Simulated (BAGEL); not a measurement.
# PBE0/def2-SVP (density fitting with cc-pvqz-jkfit) run of CCl4 (carbon tetrachloride)

What is the energy change on altering one bond length of CCl4 (carbon tetrachloride) at PBE0/def2-SVP (density fitting with cc-pvqz-jkfit)? 

Program for the calculation: BAGEL 1.2.2.

6 further runs of the same task are left out: 5 that didn't finish, 1 set aside as unsound or not needed.

### 1 The system as given

CCl4: 5 atoms, total charge 0, spin state singlet. SMILES: `ClC(Cl)(Cl)Cl`. The shape is that of a PBE0-D4/def2-TZVP optimisation.

Bond lengths: Cl1–C2 1.763 Å, C2–Cl3 1.763 Å, C2–Cl4 1.763 Å, C2–Cl5 1.763 Å. Angles: Cl1–C2–Cl3 109.5°, Cl1–C2–Cl4 109.5°, Cl1–C2–Cl5 109.5°, Cl3–C2–Cl4 109.5°, Cl3–C2–Cl5 109.5°, Cl4–C2–Cl5 109.5°.

### 2 A single-point energy at PBE0/def2-SVP (density fitting with cc-pvqz-jkfit)

job.json reads:

```json
{ "bagel": [

{
  "title": "molecule",
  "basis": "svp",
  "df_basis": "cc-pvqz-jkfit",
  "angstrom": true,
  "geometry": [
    { "atom": "Cl", "xyz": [   -0.668000,    0.146960,    1.624600 ] },
    { "atom": "C", "xyz": [   -0.000030,    0.000120,   -0.000100 ] },
    { "atom": "Cl", "xyz": [    1.442040,   -1.012680,    0.047270 ] },
    { "atom": "Cl", "xyz": [   -1.198720,   -0.733970,   -1.063930 ] },
    { "atom": "Cl", "xyz": [    0.424690,    1.599560,   -0.607850 ] }
  ]
},
{
  "title": "ks",
  "xc_func": "pbe0",
  "charge": 0
},
{
  "title": "print",
  "file": "orbitals.molden",
  "orbitals": true
}

]}
```

Launch:

```bash
BAGEL_NUM_THREADS=1 BAGEL job.json > job.out
```

What it wrote:

```text
* using 1 threads per process

  ===============================================================
  ===============================================================

  *** Geometry ***

  { "atom" : "Cl", "xyz" : [     -1.262337,      0.277714,      3.070049 ] },
  { "atom" : "C", "xyz" : [     -0.000057,      0.000227,     -0.000189 ] },
  { "atom" : "Cl", "xyz" : [      2.725061,     -1.913688,      0.089327 ] },
  { "atom" : "Cl", "xyz" : [     -2.265253,     -1.387002,     -2.010536 ] },
  { "atom" : "Cl", "xyz" : [      0.802548,      3.022730,     -1.148670 ] },

  Number of auxiliary basis functions:      698

  Since a DF basis is specified, we compute 2- and 3-index integrals:
    o Being stored without compression. Storage requirement is 0.041 GB

  Number of basis functions:       86
  Number of electrons      :       74

    * METHOD: MOLECULE                             0.33

  *** Kohn-Sham DFT ***

    * Removing 10237 points whose weight is below 1.00e-10
    * Grid points: 64293

  === Nuclear Repulsion ===
   441.2275597820

       - DIIS with orbital gradients will be used.

  === KS iteration (pbe0 / svp) ===
      0      -1845.53855008          0.14724149           0.39
      1      -1860.93574307          0.11743756           0.32
      2      -1846.92989329          0.19673136           0.33
      3      -1876.69398075          0.03648630           0.35
      4      -1877.30812450          0.02317189           0.33
      5      -1877.61442414          0.00275343           0.33
      6      -1877.62002336          0.00057491           0.32
      7      -1877.62021038          0.00005024           0.32
      8      -1877.62021203          0.00000725           0.32
      9      -1877.62021211          0.00000020           0.33
     10      -1877.62021211          0.00000013           0.33
     11      -1877.62021211          0.00000002           0.33
     12      -1877.62021211          0.00000000           0.33
    * SCF iteration converged.

    * Permanent dipole moment:
           (    0.000096,    -0.000044,     0.000058) a.u.

    * METHOD: KS                                   4.58

    * METHOD: PRINT                                0.01

  ===============================================================
```

Run time: 5.1 s. Hardware: 1 thread of Intel Xeon 6975P-C (Granite Rapids), shared host; peak memory 0.35 GiB.

### 3 The distorted shape at the same level

dft.json reads:

```json
{ "bagel": [

{
  "title": "molecule",
  "basis": "svp",
  "df_basis": "cc-pvqz-jkfit",
  "angstrom": true,
  "geometry": [
    { "atom": "Cl", "xyz": [      -1.001996,       0.220382,       2.436977 ] },
    { "atom": "C", "xyz": [      -0.000030,       0.000120,      -0.000100 ] },
    { "atom": "Cl", "xyz": [       1.442040,      -1.012680,       0.047270 ] },
    { "atom": "Cl", "xyz": [      -1.198720,      -0.733970,      -1.063930 ] },
    { "atom": "Cl", "xyz": [       0.424690,       1.599560,      -0.607850 ] }
  ]
},

{
  "title": "ks",
  "xc_func": "pbe0"
},

{
  "title": "print",
  "file": "orbitals.molden",
  "orbitals": true
}

]}
```

Launch:

```bash
BAGEL_NUM_THREADS=1 BAGEL dft.json > dft.out
```

What it wrote:

```text
* using 1 threads per process

  ===============================================================
  ===============================================================

  *** Geometry ***

  { "atom" : "Cl", "xyz" : [     -1.893498,      0.416462,      4.605219 ] },
  { "atom" : "C", "xyz" : [     -0.000057,      0.000227,     -0.000189 ] },
  { "atom" : "Cl", "xyz" : [      2.725061,     -1.913688,      0.089327 ] },
  { "atom" : "Cl", "xyz" : [     -2.265253,     -1.387002,     -2.010536 ] },
  { "atom" : "Cl", "xyz" : [      0.802548,      3.022730,     -1.148670 ] },

  Number of auxiliary basis functions:      698

  Since a DF basis is specified, we compute 2- and 3-index integrals:
    o Being stored without compression. Storage requirement is 0.041 GB

  Number of basis functions:       86
  Number of electrons      :       74

    * METHOD: MOLECULE                             0.32

  *** Kohn-Sham DFT ***

    * Removing 9291 points whose weight is below 1.00e-10
    * Grid points: 65239

  === Nuclear Repulsion ===
   397.8876156955

       - DIIS with orbital gradients will be used.

  === KS iteration (pbe0 / svp) ===
      0      -1844.43531338          0.13052890           0.33
      1      -1767.04364761          0.08808965           0.31
      2      -1664.93395388          0.15451187           0.32
      3      -1855.28142352          0.08597774           0.30
      4      -1857.89150178          0.10065936           0.31
      5      -1858.09221477          0.10883815           0.31
      6      -1858.13129070          0.10820451           0.33
      7      -1822.96301843          0.12451196           0.32
      8      -1875.57011008          0.04074592           0.31
      9      -1877.04133472          0.02189748           0.32
     10      -1877.32936402          0.00909988           0.32
     11      -1877.30115923          0.01187177           0.34
     12      -1877.53545441          0.00156199           0.33
     13      -1877.53708299          0.00107406           0.33
     14      -1877.53819268          0.00033342           0.33
     15      -1877.53827057          0.00020319           0.34
     16      -1877.53832741          0.00002920           0.33
     17      -1877.53832821          0.00000869           0.34
     18      -1877.53832827          0.00000141           0.32
     19      -1877.53832827          0.00000057           0.32
     20      -1877.53832827          0.00000020           0.35
     21      -1877.53832828          0.00000009           0.33
     22      -1877.53832827          0.00000003           0.34
     23      -1877.53832827          0.00000002           0.34
     24      -1877.53832828          0.00000001           0.33
    * SCF iteration converged.

    * Permanent dipole moment:
           (   -0.498756,     0.109791,     1.213278) a.u.

    * METHOD: KS                                   8.38

    * METHOD: PRINT                                0.01

  ===============================================================
```

It took 9 s on 1 thread of Intel Xeon 6975P-C (Granite Rapids), shared host; peak memory 0.35 GiB.

### 4 Summary of results

At PBE0/def2-SVP (density fitting with cc-pvqz-jkfit):

```
                                                          quantity           value
                                         first shape: total energy  -1877.62021 Eh
                                        first shape: dipole moment          0.00 D
                                          first shape: HOMO energy        -8.93 eV
                                          first shape: LUMO energy        -0.73 eV
                                        first shape: HOMO–LUMO gap         8.20 eV
                                     distorted shape: total energy  -1877.53833 Eh
                                    distorted shape: dipole moment          3.35 D
                                      distorted shape: HOMO energy        -8.03 eV
                                      distorted shape: LUMO energy        -4.78 eV
                                    distorted shape: HOMO–LUMO gap         3.25 eV
energy change with the Cl1–C2 bond stretched from 1.763 to 2.644 Å        2.228 eV
```

**Reading.** One bond (distorted shape) is far stretched, which a spin-restricted single reference describes badly; a broken-symmetry solution may lie lower. With the Cl1–C2 bond stretched from 1.763 to 2.644 Å the energy rises by 2.23 eV (51 kcal/mol). The first shape isn't relaxed at this level, so the change isn't measured from a minimum. A restricted reference can't describe the breaking bond well at this length.
